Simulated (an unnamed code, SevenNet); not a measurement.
For Ge (P6₃/mmc, No. 194; start mp-1091415; another form than the element's usual one), the machine-learned potential SevenNet-l3i5 (trained on PBE and PBE+U data) gives:

```
Property                Value
-------------------  --------
lattice parameter a   4.064 Å
c axis length        13.339 Å
```

What does LDA (PAW; the unnamed code) give for the same quantities?


- lattice constant a: 3.967 Å (decreases by 2.4 %)
- lattice parameter c: 13.018 Å (drops by 2.4 %)

Changes are worked out from the printed values.

Unless a cell is named, each level is at its own relaxed cell (SevenNet-l3i5 23.85, LDA 22.17 Å³/atom).

Caveats: the relaxation could not lower the start's symmetry, so the cell can be a saddle point above a distorted one (SevenNet-l3i5, LDA). The unnamed code's density-functional and Hartree–Fock values are scalar-relativistic unless marked +SOC, with PAW data made under PBE.

A start named mp-… is a Materials Project structure, which can be a computed phase never made.
